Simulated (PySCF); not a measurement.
# C5H10O (propyl vinyl ether): levels of theory compared

We compute a comparison of 6 runs (HF/3-21G, B2PLYP/6-31G*, CAM-B3LYP/6-31G*, M06-2X/6-31G*, wB97X/6-31G*, SCS-MP2/6-31G*) of C5H10O (propyl vinyl ether). Input form: a Python script.

Program for the calculation: PySCF 2.14.0.

2 further runs of the same task are left out: 2 set aside as unsound or not needed.

## Step 1: Starting point

C5H10O: 16 atoms, total charge 0, spin state singlet. As SMILES, `C=COCCC`. Geometry: relaxed at GFN2-xTB. This is a higher conformer, about 11 kJ/mol above the lowest found by a separate search.

Bond lengths: C1–C2 1.323 Å, C2–O3 1.357 Å, O3–C4 1.413 Å, C4–C5 1.524 Å, C5–C6 1.523 Å, C1–H7 1.073 Å, C1–H8 1.074 Å, C2–H9 1.086 Å, C4–H10 1.100 Å, C4–H11 1.100 Å, C5–H12 1.091 Å, C5–H13 1.091 Å, C6–H14 1.088 Å, C6–H15 1.088 Å, C6–H16 1.087 Å. Some angles: C1–C2–O3 122.3°, C2–O3–C4 116.2°, O3–C4–C5 108.3°, C4–C5–C6 111.6°, C1–C2–H9 121.8°, O3–C2–H9 115.9°, C2–C1–H7 120.8°, C2–C1–H8 121.1°, O3–C4–H10 110.1°, O3–C4–H11 110.1°.

## Step 2: The energy at HF/3-21G (run 1)

calc.py reads:

```python
# C=COCCC
from pyscf import gto, scf

mol = gto.M(
    atom='''
C    1.464680  -0.251220  -3.025000
C    0.555170  -0.412290  -2.077810
O    0.708830   0.098830  -0.830020
C   -0.341350  -0.153790   0.081010
C    0.015000   0.494350   1.414010
C   -1.069570   0.264810   2.457620
H    1.318380  -0.665320  -4.003880
H    2.369520   0.297390  -2.838940
H   -0.363290  -0.964580  -2.254030
H   -1.283830   0.264630  -0.302830
H   -0.475900  -1.237920   0.211710
H    0.963040   0.078290   1.758280
H    0.160580   1.563210   1.250880
H   -2.015890   0.687260   2.126840
H   -1.212390  -0.799040   2.634850
H   -0.792980   0.735390   3.397330
''',
    charge=0,
    spin=0,
    basis='3-21g',
    verbose=3,
    max_memory=1860,
)

mf = scf.RHF(mol)
mf.conv_tol = 1e-10
mf.kernel()
if not mf.converged:
    mf = mf.newton().run(mf.mo_coeff, mf.mo_occ)

etot = mf.e_tot
print('Final energy', etot)
```

Started as:

```
$ OMP_NUM_THREADS=1 python calc.py
```

The program printed:

```text
converged SCF energy = -268.492167196018
Final energy -268.4921671960177
```

It took 1.6 s on 1 thread of Intel Xeon at 2.70GHz, shared host; peak memory 0.13 GiB.

## Step 3: The energy at B2PLYP/6-31G(d) (spherical functions) (run 2)

geometry.xyz reads:

```xyz
16

C      1.464680    -0.251220    -3.025000
C      0.555170    -0.412290    -2.077810
O      0.708830     0.098830    -0.830020
C     -0.341350    -0.153790     0.081010
C      0.015000     0.494350     1.414010
C     -1.069570     0.264810     2.457620
H      1.318380    -0.665320    -4.003880
H      2.369520     0.297390    -2.838940
H     -0.363290    -0.964580    -2.254030
H     -1.283830     0.264630    -0.302830
H     -0.475900    -1.237920     0.211710
H      0.963040     0.078290     1.758280
H      0.160580     1.563210     1.250880
H     -2.015890     0.687260     2.126840
H     -1.212390    -0.799040     2.634850
H     -0.792980     0.735390     3.397330
```

calc.py reads:

```python
from pyscf import gto, dft, mp

mol = gto.M(
    atom='geometry.xyz',
    spin=0,
    verbose=4,
    basis='6-31g*',
    max_memory=1860,
)

mf = dft.RKS(mol, xc='0.53*HF + 0.47*B88, 0.73*LYP')
mf.grids.level = 5
mf.conv_tol = 1e-10
mf.kernel()
if not mf.converged:
    mf = mf.newton().run(mf.mo_coeff, mf.mo_occ)

pt = mp.MP2(mf, frozen=6).run()
e_tot = mf.e_tot + 0.27 * pt.e_corr
print('PT2 part  %.8f' % (0.27 * pt.e_corr))
print('E(%s) = %.9f' % ('B2PLYP', e_tot))
```

Started as:

```
$ OMP_NUM_THREADS=1 python calc.py
```

The program printed:

```text
PySCF version 2.14.0

[... 88 lines left out ...]
converged SCF energy = -271.141282854561
[... 1 line left out ...]
******** <class 'pyscf.mp.mp2.RMP2'> ********
nocc = 18, nmo = 98
frozen orbitals 6
E(RMP2) = -272.13501968269  E_corr = -0.993736828129425
E(SCS-RMP2) = -272.121953734822  E_corr = -0.980670880261664
E_corr(same-spin) = -0.244399977108053
E_corr(oppo-spin) = -0.749336851021372
PT2 part  -0.26830894
E(B2PLYP) = -271.409591798
```

It took 69 s on 1 thread of Intel Xeon at 2.70GHz, shared host; peak memory 0.56 GiB.

Runs 3 to 5 aren't shown in full; the table further down has their settings and results.

## Step 4: A single-point energy at SCS-MP2/6-31G(d) (spherical functions) (run 6)

input.py reads:

```python
from pyscf import gto, mp

mol = gto.M(
    atom='''
C    1.464680  -0.251220  -3.025000
C    0.555170  -0.412290  -2.077810
O    0.708830   0.098830  -0.830020
C   -0.341350  -0.153790   0.081010
C    0.015000   0.494350   1.414010
C   -1.069570   0.264810   2.457620
H    1.318380  -0.665320  -4.003880
H    2.369520   0.297390  -2.838940
H   -0.363290  -0.964580  -2.254030
H   -1.283830   0.264630  -0.302830
H   -0.475900  -1.237920   0.211710
H    0.963040   0.078290   1.758280
H    0.160580   1.563210   1.250880
H   -2.015890   0.687260   2.126840
H   -1.212390  -0.799040   2.634850
H   -0.792980   0.735390   3.397330
''',
    verbose=4,
    basis='6-31g*',
    max_memory=1860,
)

hf = mol.RHF()
hf.conv_tol = 1e-10
hf.kernel()
if not hf.converged:
    hf = hf.newton().run(hf.mo_coeff, hf.mo_occ)

pt = mp.MP2(hf, frozen=6).run()
e_final = hf.e_tot + 1.2 * pt.e_corr_os + pt.e_corr_ss / 3
print(f'total energy: {e_final:.8f} hartree')
```

Started as:

```
$ OMP_NUM_THREADS=1 python input.py
```

The program printed:

```text
PySCF version 2.14.0

[... 74 lines left out ...]
converged SCF energy = -269.985679328641
[... 1 line left out ...]
******** <class 'pyscf.mp.mp2.RMP2'> ********
nocc = 18, nmo = 98
frozen orbitals 6
E(RMP2) = -270.797396791374  E_corr = -0.811717462733045
E(SCS-RMP2) = -270.787103713924  E_corr = -0.801424385283032
E_corr(same-spin) = -0.199196042303795
E_corr(oppo-spin) = -0.612521420429251
total energy: -270.78710371 hartree
```

Run time: 6.3 s. Hardware: 1 thread of Intel Xeon at 2.70GHz, shared host; peak memory 0.3 GiB.

## Step 5: All runs side by side

```csv
run,level,frozen core orbitals,integration grid,energy (Eh),dipole moment (D) of the reference,HOMO energy (eV),LUMO energy (eV),wall time
1,HF/3-21G,–,–,-268.492167,1.96,-9.02,5.50,1.6 s
2,B2PLYP/6-31G* (spherical functions),6,5,-271.409592,1.71,-7.20,2.93,69 s
3,CAM-B3LYP/6-31G* (spherical functions),–,5,-271.586572,1.69,-7.46,2.63,1.8 min
4,M06-2X/6-31G* (spherical functions),–,5,-271.600386,1.66,-7.47,2.30,1.7 min
5,wB97X/6-31G* (spherical functions),–,5,-271.662682,1.70,-8.52,3.67,1.9 min
6,SCS-MP2/6-31G* (spherical functions),6,–,-270.787104,1.79,-9.02,5.47,6.3 s
```

## Step 6: What came out

```
                                          quantity          value
                               run 6: total energy  -270.78710 Eh
       run 6: dipole moment (Hartree–Fock density)         1.79 D
        run 6: HOMO energy (Hartree–Fock orbitals)       -9.02 eV
        run 6: LUMO energy (Hartree–Fock orbitals)        5.47 eV
      run 6: HOMO–LUMO gap (Hartree–Fock orbitals)       14.49 eV
run 6: correlation energy (6 core orbitals frozen)     -801.4 mEh
```

Over runs 1, 2, 3, 4, 5 the dipole moment (its size) runs from 1.66 D (M06-2X/6-31G*) to 1.96 D (HF/3-21G). The two ends differ in method and basis. Over runs 1, 2, 3, 4, 5 the HOMO–LUMO gap runs from 9.77 eV (M06-2X/6-31G*) to 14.52 eV (HF/3-21G). Totals of different functionals can't be ranked against each other. All runs together took 6.6 min, the longest 1.9 min.
